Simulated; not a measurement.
CH3FO2 (`OC(O)F`) from Hartree–Fock to CCSD(T)

```xyz
7

O    -0.3409    0.0267    1.1468
C     0.2455    0.3012   -0.0725
O    -0.1961   -0.5140   -1.0781
F     1.5761    0.1229    0.1399
H    -1.2893    0.1579    1.0540
H     0.0879    1.3322   -0.4058
H    -0.0832   -1.4269   -0.7843
```

Total charge 0; spin multiplicity 1. The structure was optimised at the PBE0-D4/def2-TZVP level. It is one conformer, not always the lowest. Frozen core, restricted reference, the Gaussian-basis code of the program. CBS rows extrapolate triple and quadruple zeta; past MP2 they add the triple-zeta difference.

| basis | HF (Eh) | MP2 corr. |
| --- | --- | --- |
| def2-SVP | -288.55721 | -0.69022 |
| def2-TZVPP | -288.91519 | -0.89500 |
| def2-QZVPP | -288.92827 | -0.96993 |

Task: Estimate the CCSD correlation energy and the (T) correction in each basis where they were run (hartree).

Result: 
```json
{"basis": "def2-SVP", "CCSD corr.": "-0.71163", "(T)": "-0.01493"}
{"basis": "def2-TZVPP", "CCSD corr.": "-0.90628", "(T)": "-0.03087"}
{"basis": "CBS(def2)", "CCSD corr.": "-1.03672", "(T)": "as TZ"}
```

Wall-clock times of runs on this molecule (7 atoms): PBE0-D4/def2-SVP single point, 0.81 s; CCSD(T)/def2-SVP single point, 2.1 s; PBE0-D4/def2-TZVP relaxation, 15 s; PBE0-D4/def2-TZVP vibrational analysis, 60 s. They ran on 2 threads of Arm Neoverse V1. The hosts were shared with other jobs. The program was a development build.
